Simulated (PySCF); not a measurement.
Structure problem from calculated spectra and properties.

Formula: C3H5N.

- Couplings: largest of the computed one-bond spin–spin couplings (means over like bonds): 13C–1H +147.2 (×2), 13C–1H +135.8 (×3), 13C–13C +36.9, 15N–13C -14.8, 15N–13C -11.6 Hz [B3LYP/pcJ-1]
- NMR, other nuclei: isotropic shieldings of nuclei other than C and H, by class: 72 (1 N) ppm [GIAO PBE0/pcSseg-1]
- 13C NMR: chemical shifts (computed TMS as zero) by class: 181.7 (1 C), 35.7 (1 C), 19.2 (1 C) ppm [GIAO PBE0/pcSseg-1]
- 1H NMR: chemical shifts (computed TMS as zero) by class: 3.52 (2 H), 1.45 (3 H) ppm [GIAO PBE0/pcSseg-1]
- Rotational structure: rotational constants A, B, C: 27.854, 5.237, 4.666 GHz [GFN2-xTB]
- Dipole: 3.85 D [PBE0/pcSseg-1]

Electronic properties: PySCF, gas phase, density fitting. Levels stand in brackets. Geometry: GFN2-xTB; no solvent, vibrations or thermal averaging. NMR classes are plain means over equivalent atoms (diastereotopic ones count apart unless rotation or inversion swaps them), as if these changed places fast.

Task: Propose a structure and show how it fits.

Result: Numbering: `[C-:1]#[N+:2][CH2:3][CH3:4]`. 3 carbons fall into 3 classes; from least to most shielded: isocyanide carbon [C1] (181.7 ppm), sp3 carbon bound to nitrogen [C3] (35.7 ppm), methyl carbon [C4] (19.2 ppm). Hydrogen classes from least to most shielded: 2 H on an sp3 carbon bound to nitrogen, C3 (3.52 ppm), 3 H on a methyl carbon, C4 (1.45 ppm, a mean of values up to 0.6 ppm apart in this geometry). The other shieldings belong to: 72 ppm, isocyanide nitrogen [N2]. The couplings run between: +147.2 Hz, sp3 carbon bound to nitrogen [C3] and its hydrogen (with 1 like pair); +135.8 Hz, methyl carbon [C4] and its hydrogen (with 2 like pairs); +36.9 Hz, sp3 carbon bound to nitrogen [C3] and methyl carbon [C4]; -14.8 Hz, isocyanide nitrogen [N2] and sp3 carbon bound to nitrogen [C3]; -11.6 Hz, isocyanide nitrogen [N2] and isocyanide carbon [C1]. The optimised geometry has point group Cs and is an asymmetric top. Structure: `[C-]#[N+]CC`. Computed isomers that give other values at the same levels: `CCC#N` (13C chemical shifts (computed TMS as zero) by class: 124.7 (1 C), 14.0 (1 C), 11.8 (1 C) ppm); `C1=NCC1` (rotational constant A: 14.049 GHz; this holds for the one conformer computed); `C#CCN` (13C chemical shifts (computed TMS as zero) by class: 90.9 (1 C), 77.6 (1 C), 35.6 (1 C) ppm). The assignments are read from this structure; whether some other isomer fits the data as well wasn't checked.

Time and hardware: 5 timed runs behind this (inputs of 9 atoms) took 3.6 to 14 s of wall time each (median 7.4 s), on one thread (processor not recorded). For example: PBE0/pcSseg-1 NMR shielding (3 runs), 3.6 to 14 s each; B3LYP/pcJ-1 indirect spin-spin coupling, 11 s. The times give a sense of scale, and aren't a controlled comparison.
